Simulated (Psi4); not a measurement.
# BH2O (SMILES [BH]O): a chain of runs

Aim: a geometry optimisation (UTPSS-D3(BJ)/pcseg-1), then vibrational wavenumbers, then the energy (UCCSD(T)/def2-TZVP) of BH2O. The job is set up through a Python script.

Program for the calculation: Psi4 1.11.

## 1. The system as given

The species is BH2O (4 atoms), meant as a doublet with charge 0. SMILES: `[BH]O`. All atoms were displaced at random from a relaxed shape. The run starts from this shape.

Bond lengths: B1–O2 1.306 Å, B1–H3 1.254 Å, O2–H4 0.937 Å. Angles: B1–O2–H4 113.5°, O2–B1–H3 117.1°.

## 2. A geometry optimisation at UTPSS-D3(BJ)/pcseg-1 (density fitting) (run 1)

Input file bh2o.py:

```python
import psi4

psi4.set_memory('1600 MB')
psi4.set_num_threads(1)
psi4.set_output_file('output.dat', False)

mol = psi4.geometry("""
0 2
B      0.02065660    -0.90769593     0.78390564
O      0.20611054     1.03751822    -0.72484414
H     -2.11342245    -1.92110314     0.97943371
H      1.86346838     1.63342824    -0.90583077
units bohr
""")

psi4.set_options({
    'reference': 'uks',
    'geom_maxiter': 60,
})

E, wfn = psi4.optimize('tpss-d3bj/pcseg-1', return_wfn=True)
print('E =', round(E, 9))
print(mol.to_string(dtype='xyz', units='Angstrom'))
for k, v in sorted(psi4.core.scalar_variables().items()):
    print(f'{k:45s} {v:18.10f}')
```

Started as:

```bash
$ python bh2o.py
```

output.dat:

```text
Psi4 1.11 release

gradient() will perform analytic gradient computation.

   => Loading Basis Set <=

    Name: PCSEG-1
    Role: ORBITAL
    Keyword: BASIS

   => TPSS-D3(BJ): Empirical Dispersion <=

        s6 =       1.000000
        s8 =       1.943500
        a1 =       0.453500
        a2 =       4.475200

         ---------------------------------------------------------
                                   SCF
                              UKS Reference
                        1 Threads,   1525 MiB Core
         ---------------------------------------------------------

  ==> Geometry <==

    Molecular point group: c1
    Full point group: C1

    Geometry (in Bohr), charge = 0, multiplicity = 2:

       Center              X                  Y                   Z               Mass
    ------------   -----------------  -----------------  -----------------  -----------------
         B           -0.092101497572    -1.125201649454     0.883471374714    11.009305360000
         O            0.093352442428     0.820012500546    -0.625278405286    15.994914619570
         H           -2.226180547572    -2.138608859454     1.078999444714     1.007825032230
         H            1.750710282428     1.415922520546    -0.806265035286     1.007825032230

  Running in c1 symmetry.

  Rotational constants: A =     10.74253  B =      1.18683  C =      1.06919 [cm^-1]
  Rotational constants: A = 322052.88088  B =  35580.38063  C =  32053.50513 [MHz]
  Nuclear repulsion =   26.347855991682245

  Charge       = 0
  Multiplicity = 2
  Electrons    = 15
  Nalpha       = 8
  Nbeta        = 7

  ==> Algorithm <==

  SCF Algorithm Type is DF.
  DIIS enabled.
  MOM disabled.
  Fractional occupation disabled.
  Guess Type is SAD.
  Energy threshold   = 1.00e-08
  Density threshold  = 1.00e-08
  Integral threshold = 1.00e-12

  ==> Primary Basis <==

  Basis Set: PCSEG-1
    Blend: PCSEG-1
    Number of shells: 18
    Number of basis functions: 38
    Number of Cartesian functions: 40
    Spherical Harmonics?: true
    Max angular momentum: 2

  ==> DFT Potential <==

   => LibXC <=

    Version 7.1.2

   => Composite Functional: TPSS-D3BJ2B <=

    TPSS Meta-GGA XC Functional

    Deriv               =              1
    GGA                 =           TRUE
    Meta                =           TRUE

    Exchange Hybrid     =          FALSE
    MP2 Hybrid          =          FALSE

   => Exchange Functionals <=

    1.0000   XC_MGGA_X_TPSS

   => Correlation Functionals <=

    1.0000   XC_MGGA_C_TPSS

   => LibXC Density Thresholds  <==

    XC_MGGA_C_TPSS:  1.00E-15
    XC_MGGA_X_TPSS:  1.00E-15

   => Molecular Quadrature <=

    Radial Scheme          =       TREUTLER
    Pruning Scheme         =           NONE
    Nuclear Scheme         =       TREUTLER

    Blocking Scheme        =         OCTREE
    BS radius alpha        =              1
    Pruning alpha          =              1
    Radial Points          =             75
    Spherical Points       =            302
    Total Points           =          87687
    Total Blocks           =            713
    Max Points             =            256
    Max Functions          =             38
    Weights Tolerance      =       1.00E-15

   => Loading Basis Set <=

    Name: (PCSEG-1 AUX)
    Role: JKFIT
    Keyword: DF_BASIS_SCF

  ==> Integral Setup <==

  DFHelper Memory: AOs need 0.003 GiB; user supplied 0.894 GiB.
  SCF_SUBTYPE=INCORE selected. In-core MEM_DF algorithm will be used.
  Using in-core AOs.

  ==> MemDFJK: Density-Fitted J/K Matrices <==

    J tasked:                   Yes
    K tasked:                    No
    wK tasked:                   No
    Memory [MiB]:               915
    Algorithm:                 Core
    Schwarz Cutoff:           1E-12
    Mask sparsity (%):       0.0000
    Fitting Condition:        1E-10

   => Auxiliary Basis Set <=

  Basis Set: (PCSEG-1 AUX)
    Blend: DEF2-UNIVERSAL-JKFIT
    Number of shells: 62
    Number of basis functions: 188
    Number of Cartesian functions: 222
    Spherical Harmonics?: true
    Max angular momentum: 4

  Cached 100.0% of DFT collocation blocks in 0.223 [GiB].

  Minimum eigenvalue in the overlap matrix is 2.3524800412E-02.
  Reciprocal condition number of the overlap matrix is 5.8477809165E-03.
    Using symmetric orthogonalization.

  ==> Pre-Iterations <==

  SCF Guess: Superposition of Atomic Densities via on-the-fly atomic UHF (no occupation information).

   -------------------------
    Irrep   Nso     Nmo
   -------------------------
     A         38      38
   -------------------------
    Total      38      38
   -------------------------

  ==> Iterations <==

                           Total Energy        Delta E     RMS |[F,P]|

   @DF-UKS iter SAD:  -100.79236720626103   -1.00792e+02   0.00000e+00
[... 3 lines left out ...]
   @DF-UKS iter   4:  -101.22693737961623   -1.08175e-02   1.00477e-03 DIIS/ADIIS
[... 3 lines left out ...]
   @DF-UKS iter   8:  -101.22779707198113   -4.43604e-08   1.91575e-06 DIIS
[... 3 lines left out ...]
   @DF-UKS iter  12:  -101.22779707733410   -2.27374e-13   3.35379e-09 DIIS
[... 11 lines left out ...]
   @S^2 Observed:                7.521938653E-01
[... 42 lines left out ...]
  @DF-UKS Final Energy:  -101.22779707733410
[... 6 lines left out ...]
    DFT Exchange-Correlation Energy =     -13.3939327328905655
[... 26 lines left out ...]
 Dipole X            :          0.7140489           -0.1891582            0.5248907
[... 122 lines left out ...]
	                                 ==> Convergence Check <==
[... 86 lines left out ...]
    Weights Tolerance      =       1.00E-15
[... 60 lines left out ...]
   @DF-UKS iter   2:  -101.22494695996332    5.62628e-03   3.54177e-03 DIIS/ADIIS
[... 3 lines left out ...]
   @DF-UKS iter   6:  -101.23217463907599   -2.81380e-08   2.01034e-06 DIIS
[... 3 lines left out ...]
   @DF-UKS iter  10:  -101.23217464361051   -4.68958e-13   3.49278e-09 DIIS
[... 11 lines left out ...]
   @S^2 Observed:                7.521149005E-01
[... 10 lines left out ...]
  @DF-UKS Final Energy:  -101.23217464361051
[... 6 lines left out ...]
    DFT Exchange-Correlation Energy =     -13.3690870313870995
[... 26 lines left out ...]
 Dipole X            :          0.6054112           -0.1091480            0.4962632
[... 91 lines left out ...]
	                                 ==> Convergence Check <==
[... 75 lines left out ...]
    Weights Tolerance      =       1.00E-15
[... 23 lines left out ...]
   @DF-UKS iter   2:  -101.23219109297486    9.55671e-05   4.59812e-04 DIIS/ADIIS
[... 3 lines left out ...]
   @DF-UKS iter   6:  -101.23231445955061   -5.47629e-10   2.86632e-07 DIIS
[... 3 lines left out ...]
  Energy and wave function converged.
[... 11 lines left out ...]
   @S   Expected:                5.000000000E-01
[... 13 lines left out ...]
    Nuclear Repulsion Energy =             25.6674184182543073
[... 3 lines left out ...]
    Empirical Dispersion Energy =          -0.0013971924825460
[... 26 lines left out ...]
 Dipole Y            :          0.0581598            0.2824844            0.3406441
[... 92 lines left out ...]
	Measures of convergence in internal coordinates in au.
[... 93 lines left out ...]
                           Total Energy        Delta E     RMS |[F,P]|
[... 4 lines left out ...]
   @DF-UKS iter   3:  -101.23233374317535   -5.17969e-06   4.45094e-06 DIIS
[... 3 lines left out ...]
   @DF-UKS iter   7:  -101.23233376286565   -8.04334e-12   2.29849e-08 DIIS
[... 11 lines left out ...]
   @S^2 Expected:                7.500000000E-01
[... 4 lines left out ...]
    Final Occupation by Irrep:
[... 12 lines left out ...]
    Two-Electron Energy =                  74.5400811411754489
[... 3 lines left out ...]
    Total Energy =                       -101.2323337628663467
[... 67 lines left out ...]
    Weights Tolerance      =       1.00E-15
[... 56 lines left out ...]
	  Convergence Criteria     1.00e-06 *    3.00e-04 *             o    1.20e-03 *             o
[... 89 lines left out ...]
   @DF-UKS iter   1:  -101.23233453353888   -2.82674e-04   7.56908e-06 DIIS
[... 3 lines left out ...]
   @DF-UKS iter   5:  -101.23233457627907   -2.74696e-11   7.17015e-08 DIIS
[... 11 lines left out ...]
   @Spin Contamination Metric:   2.150833987E-03
[... 3 lines left out ...]
   @S   Observed:                5.000000000E-01
[... 33 lines left out ...]
    Final Occupation by Irrep:
              A
    DOCC [     7 ]
    SOCC [     1 ]
    NA   [     8 ]
    NB   [     7 ]

  @DF-UKS Final Energy:  -101.23233457628466

   => Energetics <=

    Nuclear Repulsion Energy =             25.6225722289521620
    One-Electron Energy =                -188.0219740708945722
    Two-Electron Energy =                  74.5338733631013639
    DFT Exchange-Correlation Energy =     -13.3654087728649760
    Empirical Dispersion Energy =          -0.0013973245786234
    VV10 Nonlocal Energy =                  0.0000000000000000
    Total Energy =                       -101.2323345762846571

  UHF NO Occupations:
  HONO-2 :    6  A 1.9995462
  HONO-1 :    7  A 1.9994597
  HONO-0 :    8  A 1.0000000
  LUNO+0 :    9  A 0.0005403
  LUNO+1 :   10  A 0.0004538
  LUNO+2 :   11  A 0.0000508
  LUNO+3 :   12  A 0.0000272

Computation Completed

Properties will be evaluated at   0.000000,   0.000000,   0.000000 [a0]

Properties computed using the SCF density matrix

 Multipole Moments:

 ------------------------------------------------------------------------------------
     Multipole            Electronic (a.u.)      Nuclear  (a.u.)        Total (a.u.)
 ------------------------------------------------------------------------------------

 L = 1.  Multiply by 2.5417464519 to convert [e a0] to [Debye]
 Dipole X            :          0.5932341           -0.0999975            0.4932366
 Dipole Y            :          0.0573475            0.2729368            0.3302843
 Dipole Z            :          0.0980389           -0.2424483           -0.1444094
 Magnitude           :                                                    0.6109207

 ------------------------------------------------------------------------------------

	total time  =          3 seconds =       0.05 minutes

         ------------------------------------------------------------
                                   SCF GRAD
         ------------------------------------------------------------

  ==> Geometry <==

    Molecular point group: c1
    Full point group: C1

    Geometry (in Bohr), charge = 0, multiplicity = 2:

       Center              X                  Y                   Z               Mass
    ------------   -----------------  -----------------  -----------------  -----------------
         B           -0.135888401266    -1.169527988381     0.901684337049    11.009305360000
         O            0.114980093649     0.845556542880    -0.647840250804    15.994914619570
         H           -2.183143220481    -2.134399378699     1.176375248727     1.007825032230
         H            1.842746955782     1.490523767877    -0.744523211011     1.007825032230

  Nuclear repulsion =   25.622572228952162

   => Molecular Quadrature <=

    Radial Scheme          =       TREUTLER
    Pruning Scheme         =           NONE
    Nuclear Scheme         =       TREUTLER

    Blocking Scheme        =         OCTREE
    BS radius alpha        =              1
    Pruning alpha          =              1
    Radial Points          =             75
    Spherical Points       =            302
    Total Points           =          87724
    Total Blocks           =            707
    Max Points             =            256
    Max Functions          =             38
    Weights Tolerance      =       1.00E-15

  -Total Gradient:
     Atom            X                  Y                   Z
    ------   -----------------  -----------------  -----------------
       1        0.000021564862     0.000003349685     0.000004562003
       2        0.000023309960     0.000012140600    -0.000002123788
       3       -0.000019230463     0.000010330449    -0.000014742170
       4       -0.000049257842     0.000013807427    -0.000025097494

	total time  =          0 seconds =       0.00 minutes

    			-----------------------------------------

    			 OPTKING 3.0: for geometry optimizations

    			        with contributions from

    			-----------------------------------------

	                            ===> Fragment 1 <==

	 Z (Atomic Numbers)          Masses                          Geom
	       5.000000            11.009305         -0.13588840 -1.16952799  0.90168434
	       8.000000            15.994915          0.11498009  0.84555654 -0.64784025
	       1.000000             1.007825         -2.18314322 -2.13439938  1.17637525
	       1.000000             1.007825          1.84274696  1.49052377 -0.74452321

	 - Coordinate -           - BOHR/RAD -       - ANG/DEG -
	 R(1,2)           =         2.554315           1.351685
	 R(1,3)           =         2.279843           1.206441
	 R(2,4)           =         1.846756           0.977261
	 B(1,2,4)         =         1.981397         113.525698
	 B(2,1,3)         =         2.088814         119.680255
	 D(3,1,2,4)       =        -3.141512        -179.995358

	        --- Internal Coordinate Step in ANG or DEG, aJ/ANG or AJ/DEG ---
	-------------------------------------------------------------------------------
	           Coordinate      Previous         Force          Change          New
	           ----------      --------        ------          ------        ------
	               R(1,2)       1.35169       -0.00002        0.00001       1.35170
	               R(1,3)       1.20644       -0.00012       -0.00004       1.20640
	               R(2,4)       0.97726        0.00028        0.00003       0.97729
	             B(1,2,4)     113.52570       -0.00000       -0.01711     113.50859
	             B(2,1,3)     119.68025        0.00000        0.01590     119.69616
	           D(3,1,2,4)    -179.99536       -0.00000       -0.00464    -180.00000
	-------------------------------------------------------------------------------

	                                 ==> Convergence Check <==

	Measures of convergence in internal coordinates in au.

	Criteria marked as inactive (o), active & met (*), and active & unmet ( ).

	----------------------------------------------------------------------------------------------
	   Step    Total Energy     Delta E     Max Force     RMS Force      Max Disp      RMS Disp
	----------------------------------------------------------------------------------------------
	  Convergence Criteria     1.00e-06 *    3.00e-04 *             o    1.20e-03 *             o
	----------------------------------------------------------------------------------------------
	     5    -101.23233458   -8.13e-07 *    4.19e-05 *    2.65e-05 o    2.99e-04 *    1.74e-04 o  ~
	----------------------------------------------------------------------------------------------

Next Geometry in Ang
	Fragment 1 (Ang)

	    B  -0.0719910449  -0.6188057758   0.4770381856
	    O   0.0607948976   0.4475424938  -0.3429352987
	    H  -1.1552024907  -1.1295574405   0.6226175082
	    H   0.9752044922   0.7886581169  -0.3938656328

    Final optimized geometry and variables:
    Molecular point group: c1
    Full point group: C1

    Geometry (in Bohr), charge = 0, multiplicity = 2:

    B           -0.135888401266    -1.169527988381     0.901684337049
    O            0.114980093649     0.845556542880    -0.647840250804
    H           -2.183143220481    -2.134399378699     1.176375248727
    H            1.842746955782     1.490523767877    -0.744523211011

[set-up sections that repeat, and orbital energies of the middle runs, are left out above]
```

Standard output:

```text
Optimizer: Optimization complete!
E = -101.232334576
4
0 2 BH2O
B                    -0.071909045145    -0.618887558692     0.477150802384
O                     0.060844845240     0.447449252825    -0.342822296880
H                    -1.155269639908    -1.129475509676     0.622510972823
H                     0.975139694031     0.788751209923    -0.393984716082

CURRENT ENERGY                                   -101.2323345763
CURRENT REFERENCE ENERGY                         -101.2323345763
DD SOLVATION ENERGY                                 0.0000000000
DFT FUNCTIONAL TOTAL ENERGY                      -101.2309372517
DFT TOTAL ENERGY                                 -101.2323345763
DFT VV10 ENERGY                                     0.0000000000
DFT XC ENERGY                                     -13.3654087729
DISPERSION CORRECTION ENERGY                       -0.0013973246
GRID ELECTRONS ALPHA                                8.0000000558
GRID ELECTRONS BETA                                 7.0000000174
GRID ELECTRONS TOTAL                               15.0000000732
NUCLEAR REPULSION ENERGY                           25.6225722290
ONE-ELECTRON ENERGY                              -188.0219740709
OPTIMIZATION ITERATIONS                             5.0000000000
PCM POLARIZATION ENERGY                             0.0000000000
PE ENERGY                                           0.0000000000
SCF ITERATION ENERGY                             -101.2323345763
SCF ITERATIONS                                      7.0000000000
SCF TOTAL ENERGY                                 -101.2323345763
TPSS-D3(BJ) DISPERSION CORRECTION ENERGY           -0.0013973246
TWO-ELECTRON ENERGY                                74.5338733631
XC GRID RADIAL POINTS                              75.0000000000
XC GRID SPHERICAL POINTS                          302.0000000000
XC GRID TOTAL POINTS                            87724.0000000000
```

Wall time 23 s (1 thread of Intel Xeon 6975P-C (Granite Rapids), shared host); peak memory 0.47 GiB.

Step by step:

```
step  energy from the first frame kept (eV)  largest force (eV/Å)
   0                                 0.0000                2.7256
   1                                -0.1191                0.4883
   2                                -0.1229                0.1609
   3                                -0.1234                0.0222
   4                                -0.1235                0.0029
```

After the run. Bond lengths: B1–O2 1.352 Å, B1–H3 1.206 Å, O2–H4 0.977 Å. Angles: B1–O2–H4 113.5°, O2–B1–H3 119.7°.

[end of part 1 of 2]
